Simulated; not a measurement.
Geometry (Å), basis def2-TZVPD:
```xyz
6

C      0.01119     0.75890    -0.01239
C      1.30489     1.02329     0.00343
Cl    -0.63701    -0.85323     0.00418
H     -0.75905     1.51625    -0.03695
H      2.05292     0.24314     0.02803
H      1.63881     2.05238    -0.00839
```

Output of a run of the program:

```
Functional definition: wB97X
integrals: 0.07 GiB planned
790 factors; their error is unknown
integrals: 0.10 GiB planned
255 factors; integrals over basis functions are off by at most 3.7e-5 eV
mean field: 0.86 GiB planned
mean field evaluation 1: about -14641.2325 eV, gradient 2.2e1 eV
mean field evaluation 2: about -14642.0444 eV, gradient 1.9e1 eV
mean field evaluation 4: about -14643.6316 eV, gradient 8.7e-1 eV
mean field evaluation 8: about -14643.6436 eV, gradient 8.2e-2 eV
mean field evaluation 16: about -14643.6502 eV, gradient 3.1e-3 eV
mean field evaluation 32: about -14643.5698 eV, gradient 3.2e-1 eV
mean field -14643.65023931 eV, -538.1442204722 hartree, gradient 7.3e-6 eV, S^2 0.754647; 3 other end points of the search recorded, 0 dependent functions left out
reference -14643.65022374 eV, -538.1442198998 hartree; 17, 16 occupied and 130, 131 virtual orbitals, 790 factors
Total energy: -14643.65022374 eV, -538.1442198998 hartree
```

Write an input that produces this run.

Several could match; the one computed here: 
Input:
```yaml
crystal:
  periodic: [false, false, false]
  atoms:
    - {symbol: C, position_ang: [0.01118773, 0.75889942, -0.01238914]}
    - {symbol: C, position_ang: [1.30488840, 1.02329449, 0.00343307]}
    - {symbol: Cl, position_ang: [-0.63700773, -0.85323169, 0.00417952]}
    - {symbol: H, position_ang: [-0.75905041, 1.51625302, -0.03695357]}
    - {symbol: H, position_ang: [2.05291747, 0.24314247, 0.02802818]}
    - {symbol: H, position_ang: [1.63880765, 2.05237986, -0.00839007]}
basis:
  gaussian:
    orbitals: def2-TZVPD
hamiltonian:
  xc: {name: wB97X}
total_charge: -1
magnetization: {spin_polarized: true, initial_magnetization: 1}
```
